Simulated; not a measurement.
Two structures of CHF3, singlet, reached by relaxing down either side of one saddle point (PBE0-D4/def2-TZVP). Energies are electronic, without zero-point energy. Program: an electronic-structure code. Basis: def2-TZVPP and def2-QZVPP. Cores are frozen in the correlated methods. Extrapolation: Hartree–Fock as exp(−7.88 √X), correlation as X^−2.97. First:

```xyz
5
angstrom
C 0.2210 -0.4254 -0.4093
F -0.0566 -1.6780 -0.4408
F 1.0400 -0.2111 -1.3738
H -0.4374 0.8398 0.8063
F -0.7669 1.4748 1.4176
```

Second:

C1  (-0.051, 0.024, -0.021)
F2  (-0.194, -1.291, 0.122)
F3  (0.959, 0.251, -0.859)
H4  (-0.972, 0.468, -0.406)
F5  (0.257, 0.548, 1.164)
(Å)

Which bonds change from the first to the second?

CF₂ + HF → CHF₃ ([F][CH]([F])[F]); bonds formed: C1–H4, C1–F5; bonds broken: H4–F5.

Give the saddle point's structure and its height above each. (An estimate is asked for; the value comes from the calculation.)

The calculation gives: 103.1 kJ/mol above the first and 323.0 kJ/mol above the second (CCSD(T) at an estimated basis limit (MP2 extrapolated from triple and quadruple zeta, plus CCSD(T) − MP2 in triple zeta)).
```
5
angstrom
C -0.0844 -0.1970 -0.4090
F -0.0886 -1.4155 -0.0277
F 1.0265 0.0760 -0.9761
H -0.7157 0.6477 0.1770
F -0.1377 0.8888 1.2358
```

The T1 diagnostic stays at or below 0.020.

Labels in which every atom is bracketed show which atoms are joined, not bond orders.

For scale, one of the runs: CCSD(T)/def2-TZVPP, 138 basis functions, launched by `dft run in.yaml --threads 2 --pin off --events-out ev --progress --plain --max-ram 4352MiB`. Time: 19 s of wall clock on 2 CPU threads; the host was shared. Peak host memory: 0.9 GiB.
